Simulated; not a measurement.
**Rock-salt SrSe**

Method: BLYP (plane waves, PAW).

Run with plane-wave cutoff 520 eV, 10×10×10 k mesh, Fermi–Dirac smearing 0.01 eV, scalar-relativistic PAW data made under PBE.

Cell (relaxed at this level):

```xyz
2
Lattice="0.0000 3.1956 3.1956 3.1956 0.0000 3.1956 3.1956 3.1956 0.0000" Properties=species:S:1:pos:R:3 pbc="T T T"
Sr     0.0000     0.0000     0.0000
Se     3.1956     3.1956     3.1956
```

```
Property                                       Result
-------------------------------------------  --------
bulk modulus                                 37.8 GPa
band gap                                      2.45 eV
smallest direct gap on the k points sampled   2.83 eV
pressure derivative B′ of the bulk modulus        4.3
```

Spin–orbit coupling is not included.

The computed numbers hold no vibrational or temperature effects.

Cost on a shared machine: around 60 core-seconds (rough).

The program is a quantum-chemistry and plane-wave code.
